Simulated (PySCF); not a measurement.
# carbon tetrafluoride (CF4): NMR shifts and spin-spin couplings at several levels of theory, part 2 of 2

PySCF 2.14.0. Atoms count from 0.

## Step 8: NMR shieldings: PBE0/cc-pVTZ

Job settings and geometry (Å):

```
{"job": {"kind": "nmr", "xc": "PBE0", "basis": "cc-pVTZ", "pop": true}, "charge": 0, "multiplicity": 1}
F      0.395217     1.098342    -0.607495
C      0.006781    -0.006829    -0.007546
F     -0.505313    -0.831577    -0.895570
F      1.039348    -0.576436     0.573918
F     -0.902453     0.282530     0.898792
```

Method: GIAO PBE0/cc-pVTZ NMR shielding, non-relativistic, gas phase.

Standard output:

```text
coarse grid: 5432 points
cycle   1  E = -437.0869163634  dE =  9.808e-01  |g| = 1.017e+00  |ddm| = 3.861e+00
cycle   2  E = -436.9274057303  dE =  1.595e-01  |g| = 1.513e+00  |ddm| = 2.623e+00
cycle   3  E = -437.2472234293  dE = -3.198e-01  |g| = 2.223e-02  |ddm| = 1.564e+00
cycle   4  E = -437.2472838162  dE = -6.039e-05  |g| = 1.229e-02  |ddm| = 3.112e-02
cycle   5  E = -437.2473028036  dE = -1.899e-05  |g| = 1.277e-03  |ddm| = 1.386e-02
cycle   6  E = -437.2473030400  dE = -2.364e-07  |g| = 3.821e-04  |ddm| = 2.113e-03
final grid: 57624 points
cycle   7  E = -437.2474644292  dE = -5.097e-05  |g| = 3.841e-03  |ddm| = 2.635e-02
cycle   8  E = -437.2474629263  dE =  1.503e-06  |g| = 5.127e-03  |ddm| = 9.230e-03
cycle   9  E = -437.2474666072  dE = -3.681e-06  |g| = 1.584e-04  |ddm| = 5.095e-03
cycle  10  E = -437.2474666096  dE = -2.428e-09  |g| = 8.453e-05  |ddm| = 3.005e-04
cycle  11  E = -437.2474666107  dE = -1.020e-09  |g| = 2.938e-05  |ddm| = 1.176e-04
cycle  12  E = -437.2474666108  dE = -1.063e-10  |g| = 7.919e-06  |ddm| = 3.188e-05
converged SCF energy = -437.2474666108

GIAO shielding tensors (ppm)
atom      isotropic    diamagn.    paramagn.     s11        s22        s33       span
  0 F      251.715     468.843    -217.127    199.186    199.385    356.575    157.389
  1 C       58.664     241.600    -182.936     58.637     58.663     58.693      0.056
  2 F      251.824     468.819    -216.995    199.457    199.634    356.382    156.924
  3 F      252.055     468.821    -216.766    200.055    200.092    356.019    155.964
  4 F      251.745     468.880    -217.135    199.257    199.459    356.520    157.264
```

It took 7.1 s on 1 thread of Arm Neoverse V2, shared host; peak memory 0.61 GiB.

Key values: δ C1 128.6, F0 -69.2 ppm (means over like atoms).

## Step 9: NMR shieldings: PBE0/aug-cc-pVDZ

Job settings and geometry (Å):

```
{"job": {"kind": "nmr", "xc": "PBE0", "basis": "aug-cc-pVDZ", "pop": true}, "charge": 0, "multiplicity": 1}
F      0.395217     1.098342    -0.607495
C      0.006781    -0.006829    -0.007546
F     -0.505313    -0.831577    -0.895570
F      1.039348    -0.576436     0.573918
F     -0.902453     0.282530     0.898792
```

Level: GIAO PBE0/aug-cc-pVDZ NMR shielding, non-relativistic, gas phase.

Standard output:

```text
coarse grid: 5432 points
cycle   1  E = -436.9853350113  dE =  1.004e+00  |g| = 9.323e-01  |ddm| = 3.571e+00
cycle   2  E = -436.8510861851  dE =  1.342e-01  |g| = 1.353e+00  |ddm| = 2.737e+00
cycle   3  E = -437.1345117928  dE = -2.834e-01  |g| = 3.015e-02  |ddm| = 1.604e+00
cycle   4  E = -437.1346264174  dE = -1.146e-04  |g| = 1.552e-02  |ddm| = 5.133e-02
cycle   5  E = -437.1346646393  dE = -3.822e-05  |g| = 9.151e-04  |ddm| = 1.982e-02
cycle   6  E = -437.1346647606  dE = -1.213e-07  |g| = 3.512e-04  |ddm| = 1.813e-03
final grid: 57624 points
cycle   7  E = -437.1344777140  dE = -2.515e-05  |g| = 4.355e-03  |ddm| = 4.229e-02
cycle   8  E = -437.1344754412  dE =  2.273e-06  |g| = 5.925e-03  |ddm| = 1.175e-02
cycle   9  E = -437.1344809137  dE = -5.473e-06  |g| = 1.388e-04  |ddm| = 6.464e-03
cycle  10  E = -437.1344809163  dE = -2.584e-09  |g| = 8.665e-05  |ddm| = 3.499e-04
cycle  11  E = -437.1344809174  dE = -1.112e-09  |g| = 2.904e-05  |ddm| = 1.170e-04
cycle  12  E = -437.1344809176  dE = -1.249e-10  |g| = 6.804e-06  |ddm| = 3.378e-05
converged SCF energy = -437.1344809176

GIAO shielding tensors (ppm)
atom      isotropic    diamagn.    paramagn.     s11        s22        s33       span
  0 F      260.831     464.089    -203.258    211.662    211.869    358.964    147.302
  1 C       70.642     232.257    -161.615     70.623     70.642     70.661      0.038
  2 F      260.938     464.049    -203.111    211.944    212.101    358.769    146.826
  3 F      261.166     464.003    -202.838    212.537    212.555    358.405    145.869
  4 F      260.864     464.102    -203.239    211.738    211.943    358.909    147.171
```

Run time: 5 s. Hardware: 1 thread of Arm Neoverse V2, shared host; peak memory 0.49 GiB.

Key values: δ C1 124.5, F0 -66.8 ppm (means over like atoms).

## Step 10: Nuclear shieldings: PBE0/IGLO-III

Job settings and geometry (Å):

```
{"job": {"kind": "nmr", "xc": "PBE0", "basis": "IGLO-III", "pop": true}, "charge": 0, "multiplicity": 1}
F      0.395217     1.098342    -0.607495
C      0.006781    -0.006829    -0.007546
F     -0.505313    -0.831577    -0.895570
F      1.039348    -0.576436     0.573918
F     -0.902453     0.282530     0.898792
```

Method: GIAO PBE0/IGLO-III NMR shielding, non-relativistic, gas phase.

Standard output:

```text
coarse grid: 5432 points
cycle   1  E = -437.1027175845  dE =  1.004e+00  |g| = 1.022e+00  |ddm| = 1.800e+00
cycle   2  E = -436.9404417735  dE =  1.623e-01  |g| = 1.524e+00  |ddm| = 8.470e-01
cycle   3  E = -437.2658628014  dE = -3.254e-01  |g| = 2.661e-02  |ddm| = 4.724e-01
cycle   4  E = -437.2659445984  dE = -8.180e-05  |g| = 1.528e-02  |ddm| = 1.722e-02
cycle   5  E = -437.2659753588  dE = -3.076e-05  |g| = 1.356e-03  |ddm| = 5.547e-03
cycle   6  E = -437.2659755979  dE = -2.391e-07  |g| = 4.486e-04  |ddm| = 6.641e-04
final grid: 57624 points
cycle   7  E = -437.2764039456  dE = -7.543e-05  |g| = 3.483e-03  |ddm| = 2.883e-02
cycle   8  E = -437.2764028909  dE =  1.055e-06  |g| = 4.398e-03  |ddm| = 2.457e-03
cycle   9  E = -437.2764056185  dE = -2.728e-06  |g| = 2.593e-04  |ddm| = 1.377e-03
cycle  10  E = -437.2764056243  dE = -5.749e-09  |g| = 1.309e-04  |ddm| = 1.179e-04
cycle  11  E = -437.2764056268  dE = -2.519e-09  |g| = 3.557e-05  |ddm| = 5.498e-05
cycle  12  E = -437.2764056270  dE = -1.573e-10  |g| = 7.155e-06  |ddm| = 1.150e-05
converged SCF energy = -437.2764056270

GIAO shielding tensors (ppm)
atom      isotropic    diamagn.    paramagn.     s11        s22        s33       span
  0 F      244.799     462.929    -218.131    191.263    191.476    351.657    160.394
  1 C       53.157     251.839    -198.682     53.130     53.155     53.185      0.055
  2 F      244.913     462.900    -217.987    191.557    191.731    351.451    159.894
  3 F      245.154     462.913    -217.759    192.184    192.212    351.065    158.881
  4 F      244.832     462.979    -218.147    191.341    191.555    351.599    160.259
```

It took 8.1 s on 1 thread of Arm Neoverse V2, shared host; peak memory 0.67 GiB.

In short: δ C1 130.6, F0 -70.3 ppm (means over like atoms).

## Step 11: Shielding tensors: PBE0/pcSseg-0

Job settings and geometry (Å):

```
{"job": {"kind": "nmr", "xc": "PBE0", "basis": "pcSseg-0", "pop": true}, "charge": 0, "multiplicity": 1}
F      0.395217     1.098342    -0.607495
C      0.006781    -0.006829    -0.007546
F     -0.505313    -0.831577    -0.895570
F      1.039348    -0.576436     0.573918
F     -0.902453     0.282530     0.898792
```

Level: GIAO PBE0/pcSseg-0 NMR shielding, non-relativistic, gas phase.

Standard output:

```text
coarse grid: 5432 points
cycle   1  E = -435.9631961986  dE =  1.007e+00  |g| = 9.310e-01  |ddm| = 2.232e+00
cycle   2  E = -435.8324779926  dE =  1.307e-01  |g| = 1.374e+00  |ddm| = 1.668e+00
cycle   3  E = -436.1467664545  dE = -3.143e-01  |g| = 3.327e-02  |ddm| = 8.970e-01
cycle   4  E = -436.1470071696  dE = -2.407e-04  |g| = 8.060e-03  |ddm| = 3.182e-02
cycle   5  E = -436.1470166150  dE = -9.445e-06  |g| = 4.646e-04  |ddm| = 5.258e-03
final grid: 57624 points
cycle   6  E = -436.0533541654  dE = -6.782e-06  |g| = 3.955e-03  |ddm| = 8.834e-03
cycle   7  E = -436.0533540640  dE =  1.015e-07  |g| = 3.964e-03  |ddm| = 4.305e-03
cycle   8  E = -436.0533560667  dE = -2.003e-06  |g| = 5.343e-04  |ddm| = 2.464e-03
cycle   9  E = -436.0533561206  dE = -5.390e-08  |g| = 2.314e-05  |ddm| = 3.997e-04
cycle  10  E = -436.0533561207  dE = -1.842e-11  |g| = 2.139e-05  |ddm| = 3.256e-05
converged SCF energy = -436.0533561207

GIAO shielding tensors (ppm)
atom      isotropic    diamagn.    paramagn.     s11        s22        s33       span
  0 F      254.105     474.642    -220.536    205.564    205.755    350.998    145.433
  1 C       47.328     231.552    -184.224     47.277     47.329     47.379      0.101
  2 F      254.196     474.638    -220.442    205.794    206.007    350.786    144.991
  3 F      254.381     474.668    -220.287    206.351    206.416    350.375    144.023
  4 F      254.132     474.673    -220.542    205.626    205.833    350.935    145.309
```

Wall time 1.8 s (1 thread of Arm Neoverse V2, shared host); peak memory 0.37 GiB.

This run: δ C1 146.2, F0 -75.8 ppm (means over like atoms).

## Step 12: Spin-spin couplings: HF/pcJ-1

Job settings and geometry (Å):

```
{"job": {"kind": "j", "xc": "HF", "basis": "pcJ-1"}, "charge": 0, "multiplicity": 1}
F      0.395217     1.098342    -0.607495
C      0.006781    -0.006829    -0.007546
F     -0.505313    -0.831577    -0.895570
F      1.039348    -0.576436     0.573918
F     -0.902453     0.282530     0.898792
```

With the program's defaults for keys left out, this is: HF/pcJ-1 indirect spin-spin coupling, non-relativistic, gas phase.

Standard output:

```text
final grid: 57624 points
cycle   1  E = -435.4291190294  dE =  1.036e+00  |g| = 1.041e+00  |ddm| = 1.877e+00
cycle   2  E = -435.5704715884  dE = -1.414e-01  |g| = 6.169e-01  |ddm| = 7.281e-01
cycle   3  E = -435.6231829189  dE = -5.271e-02  |g| = 6.163e-02  |ddm| = 2.435e-01
cycle   4  E = -435.6240612579  dE = -8.783e-04  |g| = 1.896e-02  |ddm| = 4.162e-02
cycle   5  E = -435.6241803657  dE = -1.191e-04  |g| = 3.077e-03  |ddm| = 1.763e-02
cycle   6  E = -435.6241851000  dE = -4.734e-06  |g| = 4.625e-04  |ddm| = 3.485e-03
cycle   7  E = -435.6241851777  dE = -7.771e-08  |g| = 6.489e-05  |ddm| = 5.137e-04
cycle   8  E = -435.6241851787  dE = -9.675e-10  |g| = 2.015e-05  |ddm| = 5.741e-05
converged SCF energy = -435.6241851787

Indirect spin-spin couplings (Hz)
  i      j    bonds     total        FC       PSO       DSO        SD
  0 F    1 C    1   -197.574  -168.157   -38.318     1.613     7.288
  0 F    2 F    2    146.311   180.231   -74.319    -0.616    41.014
  0 F    3 F    2    146.688   180.756   -74.327    -0.617    40.876
  0 F    4 F    2    146.364   180.395   -74.485    -0.614    41.068
  1 C    2 F    1   -197.413  -167.915   -38.365     1.613     7.255
  1 C    3 F    1   -197.172  -167.513   -38.461     1.613     7.189
  1 C    4 F    1   -197.523  -168.083   -38.331     1.613     7.278
  2 F    3 F    2    147.368   181.888   -74.712    -0.615    40.807
  2 F    4 F    2    146.302   180.163   -74.237    -0.616    40.992
  3 F    4 F    2    146.868   181.077   -74.449    -0.616    40.856
```

Run time: 4.2 s. Hardware: 1 thread of Arm Neoverse V2, shared host; peak memory 0.5 GiB.

A choice of the couplings up to four bonds, sorted by the number of bonds, with means over like pairs; isotopes 13C, 19F:

```tsv
pair	bonds	J (Hz)	Fermi contact (Hz)
F0–C1	1	-197.4	-167.9
F0–F2	2	146.7	180.8
```

## Step 13: Run by run: NMR shifts

Shifts (ppm), means over like atoms, with basis size and wall time:

```tsv
run	C1	F0	functions	time
PBE0/6-31G*	119.0	-73.5	70	2.7 s
PBE0/6-311+G(2d,p)	126.4	-71.6	135	6 s
PBE0/def2-SVP	121.9	-57.7	70	2.6 s
PBE0/def2-TZVP	129.6	-69.2	155	7.5 s
PBE0/cc-pVDZ	120.9	-70.3	70	2.9 s
PBE0/cc-pVTZ	128.6	-69.2	150	7.1 s
PBE0/aug-cc-pVDZ	124.5	-66.8	115	5 s
PBE0/IGLO-III	130.6	-70.3	175	8.1 s
PBE0/pcSseg-0	146.2	-75.8	45	1.8 s
```

## Step 14: Results

The summary covers parts 1 to 2.

```
                                                               quantity                     value
                                                            point group                        Td
                                   rotational constants (main isotopes)      5.77, 5.76, 5.76 GHz
                                   13C shifts against TMS (PBE0/6-31G*)                 119.0 ppm
19F shifts against CFCl3 (PBE0/6-31G*, means over atoms taken as alike)                 -73.5 ppm
                               largest coupling of the table (HF/pcJ-1)  1J(F,C) F0–C1, -197.4 Hz
                                               range of the shift of C1        119.0 to 146.2 ppm
```

What this shows: Single values in the summary come from the first run of each kind that ended normally (PBE0/6-31G*; HF/pcJ-1), which need not be the best level. The optimisation took 4 steps and gained 0.034 eV; among the close pairs (by a distance rule), C1–F3 changed most, from 1.341 to 1.315 Å. At PBE0/6-31G*: The widest tensor belongs to F0, F2, F3, F4: span 140 ppm, with a paramagnetic part of -199 ppm. Of the pairs tabulated at HF/pcJ-1, F0–C1 (mean over like pairs) couples most strongly (-197.4 Hz; Fermi contact -167.9 Hz). In ppm, C1 moves most: its shift spreads over 27.2 ppm, from 119.0 (PBE0/6-31G*) to 146.2 (PBE0/pcSseg-0).
